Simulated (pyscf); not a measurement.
Optimised with ωB97X-D3(BJ)/def2-SVP in PySCF.

Q: Estimate by transition-state theory the rate constant of H₃C–N(CH₃)–Zr(OH)(OH)–OH (SMILES C[N](C)[Zr]([OH])([OH])[OH]) + H₂ (SMILES [H][H]) → HO–ZrH(OH)–OH (SMILES [OH][ZrH]([OH])[OH]) + H₃C–NH–CH₃ (SMILES CNC) (singlet surface; N–Zr, H–H broken, H–Zr, H–N formed) at 600 K, with ωB97M-D3(BJ)/def2-TZVP energies (ideal gas, 1 atm, RRHO with modes under 100 cm⁻¹ raised to 100, one conformer, R ln 2 for chiral ones without a mode under 150 cm⁻¹; no tunnelling).

A: The electronic barrier is 23.8 kcal/mol and the thermal terms add +17.0, so ΔG‡ = 40.7 kcal/mol. With k_BT/h = 1.25e+13 s⁻¹ and RT = 1.192 kcal/mol, and a volume of 8.18e-20 cm³ per molecule at 1 atm, k = 1.5e-21 cm³ molecule⁻¹ s⁻¹. Wigner's tunnelling factor for 1220i cm⁻¹ would be 1.36. A shift of 1 kcal/mol in the barrier changes k by a factor 2.3. On the product side the descent ends in an adduct with a N–Zr contact, 25.0 kcal/mol under the separated species and 28.2 kcal/mol under the saddle at ωB97X-D3(BJ)/def2-TZVP. What is counted as broken (N–Zr) persists as a longer contact in the product adduct; parting that adduct is a step of its own. H₃C–NH–CH₃ lies 7.8 kcal/mol over its isomer H₃C–CH₂–NH₂ (electronic energy, ωB97M-D3(BJ)/def2-TZVP). One saddle was located; it need not be the lowest between these sides. Elements past Kr carry the def2 core potentials, without spin-orbit coupling.
